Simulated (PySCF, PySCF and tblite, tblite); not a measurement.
# C3H8O: conformers and averaged spectra

Aim: find the conformers of C3H8O (`CCCO`), weigh them, and average their properties.

Computed with tblite 0.8.0 (tight binding) and PySCF 2.14.0 (DFT, with response routines of our own); each step states its level. Atoms count from 0 throughout.

## 1. The molecule as given

12 atoms, charge 0, multiplicity 1; geometry from: MMFF94s geometry.

Bonds of the start (Å): C0–C1 1.50, C0–H4 1.09, C0–H5 1.10, C0–H6 1.10, C1–C2 1.53, C1–H7 1.09, C1–H8 1.11, C2–H10 1.09, C2–H9 1.10, C2–O3 1.41, O3–H11 0.99.

## 2. GFN2-xTB relaxation, conformer 1

What the job is given:

```
{"job": {"xc": "GFN2-xTB", "basis": "xTB", "kind": "relax"}, "charge": 0, "multiplicity": 1}
C     -1.507500    -0.116900    -0.289400
C     -0.064900    -0.506500    -0.462200
C      0.888200     0.648200    -0.161600
O      2.226000     0.247000    -0.356300
H     -1.782800     0.693800    -0.968400
H     -2.173200    -0.967700    -0.503100
H     -1.717400     0.225500     0.729700
H      0.119700    -0.875700    -1.465900
H      0.178600    -1.351600     0.217000
H      0.682200     1.484900    -0.842200
H      0.759900     1.012100     0.860000
H      2.392500    -0.493800     0.273400
```

Run with:

```
$ OMP_NUM_THREADS=1 python ens_run.py task.json out
```

One launch serves the whole session.

Log:

```text
step      E/eV     max force
  0    -396.11423    0.934
  1    -396.14062    0.306
  2    -396.14401    0.236
  3    -396.15030    0.178
  4    -396.15299    0.161
  5    -396.15529    0.129
  6    -396.15641    0.111
  7    -396.15736    0.080
  8    -396.15801    0.067
  9    -396.15839    0.046
 10    -396.15862    0.052
 11    -396.15880    0.041
 12    -396.15892    0.031
 13    -396.15892    0.031
 14    -396.15897    0.018
 15    -396.15901    0.015
 16    -396.15904    0.021
 17    -396.15911    0.024
 18    -396.15916    0.020
 19    -396.15921    0.018
 20    -396.15926    0.020
 21    -396.15932    0.024
 22    -396.15937    0.017
 23    -396.15939    0.011
 24    -396.15941    0.008
 25    -396.15942    0.012
 26    -396.15943    0.011
 27    -396.15944    0.007
 28    -396.15945    0.006
 29    -396.15945    0.006
 30    -396.15946    0.008
 31    -396.15946    0.006
 32    -396.15947    0.007
 33    -396.15947    0.008
 34    -396.15948    0.010
 35    -396.15949    0.010
 36    -396.15950    0.007
 37    -396.15951    0.006
 38    -396.15951    0.006
 39    -396.15952    0.006
 40    -396.15952    0.006
 41    -396.15952    0.005
 42    -396.15953    0.004
 43    -396.15953    0.004
 44    -396.15953    0.004
```

The energy fell by 0.045 eV, and the atoms moved 0.04 Å (root mean square).

GFN2-xTB relaxation, conformer 2:

What the job is given:

```
{"job": {"xc": "GFN2-xTB", "basis": "xTB", "kind": "relax"}, "charge": 0, "multiplicity": 1}
C     -1.266600     0.571400     0.056700
C     -0.179800    -0.329500     0.577400
C      0.894700    -0.636500    -0.461800
O      1.545700     0.565000    -0.879400
H     -0.878200     1.546800    -0.235400
H     -1.777000     0.123100    -0.810300
H     -2.029300     0.746600     0.828300
H     -0.611500    -1.269700     0.937600
H      0.295600     0.149700     1.452900
H      1.631800    -1.324400    -0.062700
H      0.434900    -1.095800    -1.352800
H      1.941000     0.952700    -0.076600
```

Log:

```text
step      E/eV     max force
  0    -396.10575    0.970
  1    -396.13354    0.288
  2    -396.13746    0.262
  3    -396.14416    0.177
  4    -396.14621    0.116
  5    -396.14791    0.112
  6    -396.14919    0.109
  7    -396.15054    0.107
  8    -396.15136    0.072
  9    -396.15184    0.054
 10    -396.15211    0.051
 11    -396.15231    0.034
 12    -396.15231    0.034
 13    -396.15239    0.025
 14    -396.15248    0.022
 15    -396.15254    0.028
 16    -396.15264    0.034
 17    -396.15272    0.028
 18    -396.15281    0.021
 19    -396.15288    0.021
 20    -396.15295    0.022
 21    -396.15301    0.024
 22    -396.15309    0.028
 23    -396.15320    0.037
 24    -396.15335    0.046
 25    -396.15351    0.038
 26    -396.15363    0.031
 27    -396.15371    0.022
 28    -396.15379    0.026
 29    -396.15387    0.029
 30    -396.15395    0.030
 31    -396.15402    0.024
 32    -396.15408    0.024
 33    -396.15415    0.030
 34    -396.15422    0.027
 35    -396.15428    0.018
 36    -396.15432    0.017
 37    -396.15435    0.016
 38    -396.15437    0.015
 39    -396.15440    0.014
 40    -396.15443    0.015
 41    -396.15446    0.013
 42    -396.15447    0.011
 43    -396.15448    0.009
 44    -396.15450    0.009
 45    -396.15451    0.010
 46    -396.15452    0.008
 47    -396.15453    0.005
 48    -396.15453    0.005
 49    -396.15453    0.005
 50    -396.15453    0.005
 51    -396.15454    0.004
 52    -396.15454    0.003
```

Gain 0.049 eV; displacement 0.06 Å root mean square.

GFN2-xTB relaxation, conformer 3:

What the job is given:

```
{"job": {"xc": "GFN2-xTB", "basis": "xTB", "kind": "relax"}, "charge": 0, "multiplicity": 1}
C      1.223300     0.408700     0.376500
C      0.330900    -0.357200    -0.604900
C     -1.087100    -0.524400    -0.096200
O     -1.758600     0.742100    -0.047100
H      2.243100     0.445500     0.014400
H      0.862900     1.441700     0.494800
H      1.225700    -0.063600     1.358200
H      0.778000    -1.349000    -0.752900
H      0.340900     0.160800    -1.555900
H     -1.662000    -1.156800    -0.787600
H     -1.134100    -0.990600     0.888000
H     -1.361600     1.242100     0.686800
```

Log:

```text
step      E/eV     max force
  0    -396.09972    1.020
  1    -396.12605    0.255
  2    -396.12981    0.200
  3    -396.13494    0.216
  4    -396.13821    0.171
  5    -396.14022    0.109
  6    -396.14137    0.099
  7    -396.14247    0.093
  8    -396.14338    0.084
  9    -396.14401    0.059
 10    -396.14442    0.057
 11    -396.14479    0.050
 12    -396.14510    0.045
 13    -396.14530    0.039
 14    -396.14530    0.039
 15    -396.14538    0.037
 16    -396.14554    0.034
 17    -396.14563    0.036
 18    -396.14580    0.031
 19    -396.14589    0.028
 20    -396.14600    0.029
 21    -396.14612    0.035
 22    -396.14627    0.039
 23    -396.14639    0.029
 24    -396.14647    0.028
 25    -396.14655    0.027
 26    -396.14663    0.027
 27    -396.14670    0.023
 28    -396.14676    0.021
 29    -396.14682    0.023
 30    -396.14687    0.019
 31    -396.14690    0.014
 32    -396.14691    0.010
 33    -396.14692    0.011
 34    -396.14694    0.013
 35    -396.14696    0.017
 36    -396.14699    0.016
 37    -396.14701    0.012
 38    -396.14702    0.011
 39    -396.14703    0.009
 40    -396.14704    0.010
 41    -396.14706    0.010
 42    -396.14707    0.010
 43    -396.14708    0.010
 44    -396.14709    0.009
 45    -396.14710    0.009
 46    -396.14711    0.008
 47    -396.14712    0.008
 48    -396.14713    0.008
 49    -396.14714    0.009
 50    -396.14715    0.008
 51    -396.14716    0.008
 52    -396.14717    0.008
 53    -396.14718    0.007
 54    -396.14719    0.009
 55    -396.14720    0.009
 56    -396.14721    0.012
 57    -396.14722    0.011
 58    -396.14723    0.005
 59    -396.14723    0.005
 60    -396.14723    0.005
 61    -396.14724    0.007
 62    -396.14724    0.007
 63    -396.14725    0.005
 64    -396.14725    0.005
 65    -396.14725    0.005
 66    -396.14725    0.005
 67    -396.14726    0.004
```

Relaxing gained 0.048 eV and moved the atoms by 0.05 Å on average (rms).

## 3. GFN2-xTB relaxation, conformer 4

What the job is given:

```
{"job": {"xc": "GFN2-xTB", "basis": "xTB", "kind": "relax"}, "charge": 0, "multiplicity": 1}
C      1.422500     0.176700     0.265700
C      0.293200    -0.576000    -0.446000
C     -1.073300    -0.177200     0.064100
O     -1.326100     1.198900    -0.256600
H      1.339400     1.254200     0.089500
H      1.375300     0.012000     1.345300
H      2.389500    -0.155500    -0.102400
H      0.445200    -1.650700    -0.273900
H      0.377500    -0.391600    -1.511700
H     -1.855000    -0.780400    -0.425700
H     -1.168500    -0.312500     1.142000
H     -2.218600     1.401500     0.083400
```

Log:

```text
step      E/eV     max force
  0    -396.04532    0.985
  1    -396.06932    0.199
  2    -396.07238    0.158
  3    -396.07534    0.169
  4    -396.07853    0.166
  5    -396.08043    0.121
  6    -396.08121    0.055
  7    -396.08159    0.048
  8    -396.08191    0.045
  9    -396.08217    0.039
 10    -396.08217    0.039
 11    -396.08229    0.033
 12    -396.08250    0.036
 13    -396.08264    0.051
 14    -396.08295    0.060
 15    -396.08321    0.048
 16    -396.08348    0.046
 17    -396.08372    0.046
 18    -396.08393    0.036
 19    -396.08408    0.033
 20    -396.08420    0.032
 21    -396.08432    0.037
 22    -396.08445    0.038
 23    -396.08454    0.024
 24    -396.08459    0.019
 25    -396.08463    0.018
 26    -396.08469    0.029
 27    -396.08480    0.037
 28    -396.08492    0.034
 29    -396.08502    0.028
 30    -396.08508    0.025
 31    -396.08512    0.026
 32    -396.08518    0.026
 33    -396.08525    0.025
 34    -396.08531    0.019
 35    -396.08534    0.014
 36    -396.08537    0.013
 37    -396.08540    0.016
 38    -396.08545    0.021
 39    -396.08551    0.025
 40    -396.08556    0.021
 41    -396.08560    0.016
 42    -396.08563    0.011
 43    -396.08565    0.009
 44    -396.08566    0.009
 45    -396.08567    0.009
 46    -396.08567    0.008
 47    -396.08568    0.009
 48    -396.08569    0.009
 49    -396.08570    0.012
 50    -396.08572    0.012
 51    -396.08574    0.014
 52    -396.08576    0.015
 53    -396.08577    0.010
 54    -396.08578    0.007
 55    -396.08579    0.006
 56    -396.08579    0.007
 57    -396.08580    0.007
 58    -396.08580    0.005
 59    -396.08581    0.004
```

Gain 0.040 eV; displacement 0.06 Å root mean square.

GFN2-xTB relaxation, conformer 5:

What the job is given:

```
{"job": {"xc": "GFN2-xTB", "basis": "xTB", "kind": "relax"}, "charge": 0, "multiplicity": 1}
C     -1.556400     0.036500    -0.052100
C     -0.212700    -0.076200     0.608300
C      0.939100     0.029200    -0.381900
O      2.164700    -0.080200     0.297400
H     -1.671500     1.004400    -0.546300
H     -1.712200    -0.752400    -0.797100
H     -2.362900    -0.042600     0.688500
H     -0.131000    -1.033700     1.151900
H     -0.095900     0.692500     1.386200
H      0.866700    -0.764100    -1.130200
H      0.904900     1.000600    -0.894600
H      2.868300    -0.014800    -0.356100
```

Log:

```text
step      E/eV     max force
  0    -396.07061    1.022
  1    -396.08904    0.183
  2    -396.09139    0.144
  3    -396.09549    0.116
  4    -396.09667    0.120
  5    -396.09786    0.068
  6    -396.09820    0.044
  7    -396.09853    0.055
  8    -396.09881    0.054
  9    -396.09901    0.036
 10    -396.09901    0.036
 11    -396.09907    0.026
 12    -396.09915    0.020
 13    -396.09918    0.021
 14    -396.09923    0.013
 15    -396.09924    0.011
 16    -396.09925    0.009
 17    -396.09926    0.009
 18    -396.09927    0.005
 19    -396.09927    0.006
 20    -396.09928    0.004
 21    -396.09928    0.005
 22    -396.09928    0.004
 23    -396.09928    0.004
```

Relaxing gained 0.029 eV and moved the atoms by 0.02 Å on average (rms).

## 4. Shieldings, conformer 1: PBE0/pcSseg-1 in chloroform

What the job is given:

```
{"job": {"xc": "PBE0", "basis": "pcSseg-1", "solvent": "chloroform", "kind": "nmr", "pop": true}, "charge": 0, "multiplicity": 1}
C     -1.523125    -0.111190    -0.290712
C     -0.067696    -0.529527    -0.450175
C      0.885750     0.628740    -0.154094
O      2.239115     0.285579    -0.338226
H     -1.763870     0.698647    -0.975381
H     -2.184038    -0.948560    -0.500481
H     -1.712749     0.231262     0.724444
H      0.110203    -0.878890    -1.469211
H      0.152283    -1.357465     0.230717
H      0.700019     1.454381    -0.845107
H      0.718159     0.992517     0.871193
H      2.447147    -0.466180     0.227819
```

Log:

```text
coarse grid: 9304 points
cycle   1  E = -193.9981576991  dE =  2.530e-01  |g| = 6.113e-01  |ddm| = 2.754e+00
cycle   2  E = -193.9575434332  dE =  4.061e-02  |g| = 7.903e-01  |ddm| = 9.974e-01
cycle   3  E = -194.0694580596  dE = -1.119e-01  |g| = 5.972e-02  |ddm| = 6.037e-01
cycle   4  E = -194.0700513305  dE = -5.933e-04  |g| = 2.595e-02  |ddm| = 5.505e-02
cycle   5  E = -194.0702092228  dE = -1.579e-04  |g| = 2.958e-03  |ddm| = 2.121e-02
cycle   6  E = -194.0702110211  dE = -1.798e-06  |g| = 6.779e-04  |ddm| = 2.311e-03
final grid: 87808 points
cycle   7  E = -194.1048819344  dE = -2.381e-05  |g| = 9.275e-03  |ddm| = 1.849e-02
cycle   8  E = -194.1048690769  dE =  1.286e-05  |g| = 1.239e-02  |ddm| = 1.454e-02
cycle   9  E = -194.1049004090  dE = -3.133e-05  |g| = 8.851e-04  |ddm| = 8.312e-03
cycle  10  E = -194.1049005594  dE = -1.504e-07  |g| = 1.250e-04  |ddm| = 6.852e-04
cycle  11  E = -194.1049005626  dE = -3.199e-09  |g| = 2.250e-05  |ddm| = 1.088e-04
cycle  12  E = -194.1049005627  dE = -9.760e-11  |g| = 9.386e-06  |ddm| = 2.291e-05
converged SCF energy = -194.1049005627

GIAO shielding tensors (ppm)
atom      isotropic    diamagn.    paramagn.     s11        s22        s33       span
  0 C      176.063     247.854     -71.791    168.898    170.560    188.730     19.832
  1 C      154.964     248.573     -93.609    137.384    156.388    171.121     33.736
  2 C      116.258     244.884    -128.625     82.445    106.781    159.549     77.105
  3 O      297.662     388.190     -90.528    259.546    301.989    331.451     71.905
  4 H       30.918      29.968       0.950     26.637     28.927     37.191     10.554
  5 H       30.522      29.083       1.439     26.157     27.868     37.541     11.384
  6 H       30.904      30.486       0.419     26.729     28.966     37.017     10.288
  7 H       29.995      30.951      -0.956     26.247     29.162     34.575      8.327
  8 H       30.276      31.919      -1.643     26.407     29.647     34.774      8.367
  9 H       28.003      29.940      -1.937     23.628     29.084     31.298      7.671
 10 H       27.765      30.780      -3.015     22.833     28.923     31.539      8.706
 11 H       30.993      31.754      -0.762     22.470     28.437     42.071     19.601
```

Run time: 5.8 s. Hardware: 1 thread of Arm Neoverse V2, shared host; peak memory 0.53 GiB.

In short: HOMO -7.66 eV, LUMO 1.68 eV; dipole 1.99 D.

## 5. Shieldings, conformer 2: PBE0/pcSseg-1 in chloroform

What the job is given:

```
{"job": {"xc": "PBE0", "basis": "pcSseg-1", "solvent": "chloroform", "kind": "nmr", "pop": false}, "charge": 0, "multiplicity": 1}
C     -1.279453     0.568621     0.057582
C     -0.185005    -0.344346     0.597107
C      0.894889    -0.611785    -0.453115
O      1.565090     0.556059    -0.863974
H     -0.843483     1.488370    -0.325481
H     -1.812080     0.080548    -0.755161
H     -1.992403     0.818553     0.839699
H     -0.611667    -1.299252     0.908783
H      0.279070     0.116826     1.474290
H      1.615565    -1.346080    -0.061270
H      0.444836    -1.020801    -1.360559
H      1.925839     0.992601    -0.083928
```

Log:

```text
coarse grid: 9304 points
cycle   1  E = -193.9974472284  dE =  2.564e-01  |g| = 6.148e-01  |ddm| = 2.750e+00
cycle   2  E = -193.9509297196  dE =  4.652e-02  |g| = 8.100e-01  |ddm| = 9.900e-01
cycle   3  E = -194.0700404365  dE = -1.191e-01  |g| = 5.902e-02  |ddm| = 6.064e-01
cycle   4  E = -194.0706075273  dE = -5.671e-04  |g| = 2.579e-02  |ddm| = 5.381e-02
cycle   5  E = -194.0707616440  dE = -1.541e-04  |g| = 3.748e-03  |ddm| = 2.094e-02
cycle   6  E = -194.0707646733  dE = -3.029e-06  |g| = 4.839e-04  |ddm| = 2.930e-03
final grid: 87808 points
cycle   7  E = -194.1050818332  dE = -2.333e-05  |g| = 9.152e-03  |ddm| = 1.913e-02
cycle   8  E = -194.1050697778  dE =  1.206e-05  |g| = 1.217e-02  |ddm| = 1.368e-02
cycle   9  E = -194.1050994545  dE = -2.968e-05  |g| = 8.410e-04  |ddm| = 7.759e-03
cycle  10  E = -194.1050995918  dE = -1.373e-07  |g| = 1.285e-04  |ddm| = 6.539e-04
cycle  11  E = -194.1050995952  dE = -3.415e-09  |g| = 2.164e-05  |ddm| = 1.103e-04
cycle  12  E = -194.1050995953  dE = -8.913e-11  |g| = 7.702e-06  |ddm| = 2.042e-05
converged SCF energy = -194.1050995953

GIAO shielding tensors (ppm)
atom      isotropic    diamagn.    paramagn.     s11        s22        s33       span
  0 C      174.805     247.831     -73.026    159.431    176.959    188.024     28.593
  1 C      155.417     248.338     -92.921    144.496    152.776    168.978     24.482
  2 C      118.533     243.163    -124.630     92.175    112.517    150.905     58.730
  3 O      307.178     390.141     -82.963    248.252    293.525    379.756    131.503
  4 H       30.150      30.478      -0.328     25.390     29.948     35.111      9.720
  5 H       30.949      30.119       0.831     26.988     28.371     37.488     10.500
  6 H       30.664      29.404       1.260     26.119     28.189     37.684     11.565
  7 H       30.175      30.876      -0.701     25.802     28.524     36.200     10.398
  8 H       30.329      31.549      -1.219     26.394     28.942     35.652      9.257
  9 H       27.423      29.218      -1.795     22.173     27.447     32.649     10.476
 10 H       28.201      29.635      -1.434     24.031     27.739     32.833      8.802
 11 H       31.611      32.158      -0.548     23.174     28.277     43.380     20.205
```

Wall time 4.7 s (1 thread of Arm Neoverse V2, shared host); peak memory 0.54 GiB.

In short: HOMO -7.68 eV, LUMO 1.59 eV; dipole 1.97 D.

## 6. Shieldings, conformer 3: PBE0/pcSseg-1 in chloroform

What the job is given:

```
{"job": {"xc": "PBE0", "basis": "pcSseg-1", "solvent": "chloroform", "kind": "nmr", "pop": false}, "charge": 0, "multiplicity": 1}
C      1.224938     0.406986     0.391490
C      0.338715    -0.346601    -0.595797
C     -1.094809    -0.518402    -0.085786
O     -1.813693     0.689320    -0.015458
H      2.249381     0.438357     0.028817
H      0.886836     1.433847     0.520871
H      1.220693    -0.085815     1.362248
H      0.755925    -1.338853    -0.774904
H      0.310648     0.187627    -1.547326
H     -1.661077    -1.149143    -0.775291
H     -1.077695    -1.010704     0.898664
H     -1.338661     1.292696     0.566444
```

Log:

```text
coarse grid: 9304 points
cycle   1  E = -193.9976161110  dE =  2.548e-01  |g| = 6.130e-01  |ddm| = 2.751e+00
cycle   2  E = -193.9525712807  dE =  4.504e-02  |g| = 8.050e-01  |ddm| = 9.969e-01
cycle   3  E = -194.0694528881  dE = -1.169e-01  |g| = 6.055e-02  |ddm| = 6.083e-01
cycle   4  E = -194.0700683297  dE = -6.154e-04  |g| = 2.531e-02  |ddm| = 5.431e-02
cycle   5  E = -194.0702171995  dE = -1.489e-04  |g| = 4.011e-03  |ddm| = 2.096e-02
cycle   6  E = -194.0702206850  dE = -3.486e-06  |g| = 5.194e-04  |ddm| = 3.229e-03
final grid: 87808 points
cycle   7  E = -194.1046932759  dE = -2.662e-05  |g| = 9.395e-03  |ddm| = 1.977e-02
cycle   8  E = -194.1046806989  dE =  1.258e-05  |g| = 1.245e-02  |ddm| = 1.418e-02
cycle   9  E = -194.1047120531  dE = -3.135e-05  |g| = 8.928e-04  |ddm| = 8.070e-03
cycle  10  E = -194.1047122062  dE = -1.530e-07  |g| = 1.339e-04  |ddm| = 6.892e-04
cycle  11  E = -194.1047122099  dE = -3.766e-09  |g| = 2.383e-05  |ddm| = 1.190e-04
cycle  12  E = -194.1047122100  dE = -1.112e-10  |g| = 8.693e-06  |ddm| = 2.458e-05
converged SCF energy = -194.1047122100

GIAO shielding tensors (ppm)
atom      isotropic    diamagn.    paramagn.     s11        s22        s33       span
  0 C      175.241     248.648     -73.407    158.185    178.162    189.377     31.193
  1 C      157.170     248.032     -90.862    146.024    154.584    170.900     24.876
  2 C      117.783     243.853    -126.070     92.649    112.144    148.557     55.908
  3 O      309.954     390.421     -80.467    287.203    318.967    323.692     36.490
  4 H       30.437      29.420       1.016     25.921     27.885     37.504     11.584
  5 H       30.537      31.072      -0.535     26.176     29.542     35.893      9.717
  6 H       31.066      30.627       0.439     27.183     28.526     37.490     10.307
  7 H       30.287      30.871      -0.584     25.474     28.884     36.504     11.030
  8 H       30.123      30.842      -0.719     26.121     28.578     35.668      9.547
  9 H       27.671      29.042      -1.371     22.949     27.720     32.343      9.393
 10 H       27.941      30.136      -2.195     23.206     27.700     32.917      9.711
 11 H       30.375      32.797      -2.422     20.455     29.472     41.197     20.743
```

It took 4.7 s on 1 thread of Arm Neoverse V2, shared host; peak memory 0.54 GiB.

In short: HOMO -7.69 eV, LUMO 1.51 eV; dipole 2.02 D.

[end of part 1 of 4]
